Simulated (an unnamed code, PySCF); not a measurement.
Atom: tellurium atom, Te (charge 0, triplet).

Total electronic energies in hartree. Cores are frozen in the correlated levels unless marked. Open shells are spin-unrestricted. No spin-orbit coupling. Frozen are the shells of the preceding noble gas and the d and f shells that filled before the atom's block. In def2 rows, elements after Kr have scalar-relativistic effective core potentials. STO-3G rows are all-electron and non-relativistic. Basis-set limits of correlation are two-point, X^-3; Hartree-Fock from the larger set.

| level | program | energy (Eh) |
|---|---|---|
| HF/STO-3G | unnamed code | -6547.12236 |
| HF/def2-SVP | unnamed code | -266.99681 |
| HF/def2-TZVPPD | unnamed code | -267.00565 |
| RI-HF/def2-TZVPPD | unnamed code | -267.00564 |
| PBE/def2-TZVPD | unnamed code | -267.97324 |
| M06-L/def2-TZVPD | PySCF | -268.14535 |
| B97M-V/def2-TZVPD | unnamed code | -267.97099 |
| PBE0/def2-SVP | unnamed code | -267.98598 |
| PBE0/def2-QZVPP | unnamed code | -267.99589 |
| HSE06/def2-TZVPD | unnamed code | ? |
| wB97M-V/def2-TZVPD | unnamed code | -267.95945 |
| MP2/def2-SVP | unnamed code | -267.05663 |
| MP2/def2-TZVPP | unnamed code | -267.09021 |
| MP2/def2-TZVPPD | unnamed code | -267.09058 |
| MP2/CBS(def2-TZVPPD,def2-QZVPPD) | unnamed code | -267.1103 |
| RI-MP2/def2-TZVPP | unnamed code | -267.09021 |
| RI-MP2/def2-TZVPPD | unnamed code | -267.09057 |
| SCS-MP2/def2-QZVPPD | unnamed code | -267.10383 |
| CCSD/def2-TZVPPD | unnamed code | -267.10786 |
| CCSD/CBS(def2-TZVPPD,def2-QZVPPD) | unnamed code | -267.1257 |
| CCSD(T)/def2-SVPD | unnamed code | -267.07526 |
| CCSD(T)/def2-QZVPPD | unnamed code | -267.12288 |
| CCSD(T)/CBS(def2-TZVPPD,def2-QZVPPD) | unnamed code | -267.1305 |

Some entries are withheld; supply them.


- HSE06/def2-TZVPD, energy (Eh): -267.99323

The unnamed code is a first-principles code.
